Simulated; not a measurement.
Input file:

```yaml
crystal:
  periodic: [false, false, false]
  atoms:
    - {symbol: Si, position_ang: [-0.131469, -0.484771, 0.000000]}
    - {symbol: O, position_ang: [0.080687, 0.468628, -1.360578]}
    - {symbol: O, position_ang: [0.080687, 0.468628, 1.360578]}
    - {symbol: H, position_ang: [1.101729, -1.369640, 0.000000]}
basis:
  gaussian: {orbitals: STO-3G}
magnetization: {spin_polarized: false, initial_magnetization: 1}
correlation: {method: mp2, electrons: outside_noble_gas}
scf: {lower_state_search: light}
```

```sh
$ dft run in.yaml --threads 1 --pin off --events-out ev --progress --plain --max-ram 2393MiB
```

**Question.** Roughly how long does this take on 1 thread of Arm Neoverse V1, shared host, and how much host memory?

**Answer.** 0.57 s wall and 0.06 GiB.

```
246 factors; integrals over basis functions are off by at most 2.1e-5 eV
mean field evaluation 1: about -11790.9986 eV, gradient 3.9e1 eV
mean field evaluation 2: about -11791.0338 eV, gradient 3.9e1 eV
mean field evaluation 4: about -11798.8213 eV, gradient 2.8e0 eV
mean field evaluation 8: about -11798.9674 eV, gradient 3.5e-2 eV
mean field evaluation 16: about -11800.6972 eV, gradient 6.0e0 eV
mean field evaluation 32: about -11798.9642 eV, gradient 1.5e-1 eV
mean field evaluation 64: about -11801.0029 eV, gradient 2.2e-6 eV
mean field evaluation 96: about -11791.3198 eV, gradient 1.1e1 eV
mean field evaluation 128: about -11798.9063 eV, gradient 4.1e-1 eV
mean field -11802.32398678 eV, -433.7274066117 hartree, gradient 2.0e-6 eV, S^2 0.750000; 9 other end points of the search recorded, 0 dependent functions left out
mean field evaluation 160: about -11804.0716 eV, gradient 2.7e0 eV
unrestricted determinant -11804.56281452 eV, -433.8096820136 hartree, S^2 1.5426
7 core orbitals not correlated: weight in the atoms' cores, before any rotation towards them, 1.000 or more for the frozen orbitals, at most 0.000 for the correlated occupied ones
reference -11802.32398678 eV, -433.7274066117 hartree; 9, 8 occupied and 4, 5 virtual orbitals, 246 factors
second order -3.57465850 eV of doubles, -0.01722785 eV of singles
Total energy: -11805.91587314 eV, -433.8594060006 hartree
```
